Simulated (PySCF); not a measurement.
Q: Give a GFN2-xTB geometry of `CCCNC`.

A: 
```
atom  x, y, z in Å
C1    -2.309    0.061   -0.750
C2    -1.141   -0.621   -0.051
C3     0.118    0.239   -0.080
N4     1.174   -0.374    0.704
C5     2.413    0.373    0.666
H6    -3.191   -0.575   -0.731
H7    -2.552    1.000   -0.257
H8    -2.063    0.275   -1.788
H9    -0.933   -1.578   -0.536
H10   -1.397   -0.825    0.990
H11   -0.095    1.216    0.369
H12    0.423    0.415   -1.129
H13    1.336   -1.320    0.368
H14    2.803    0.525   -0.353
H15    3.163   -0.153    1.254
H16    2.244    1.353    1.114
```

Any rigid rotation of these coordinates is as good. Atoms count from 1 in this order. Of the pairs four or more bonds apart, H9···H13 is among the closest relative to their van der Waals radii: 2.46 Å, 102 % of the sum of Bondi's values. N4 (secondary amine nitrogen) is pyramidal (angles 113.0°, 109.6° and 109.3°, sum 331.9°, 0.40 Å off the plane of its three neighbours).

Bonds between heavy atoms (Å): C1–C2 1.523, C2–C3 1.525, C3–N4 1.451, N4–C5 1.447.

Structure optimised with GFN2-xTB, isolated species.

GFN2-xTB frequencies: not computed here. The numbers are those of one conformer (C1–C2–C3–N4 174°, C2–C3–N4–C5 178°).

Cost: the B3LYP/pcJ-1 indirect spin-spin coupling run behind this (16 atoms in its input) needed 42 s (wall time) on one thread (processor not recorded).
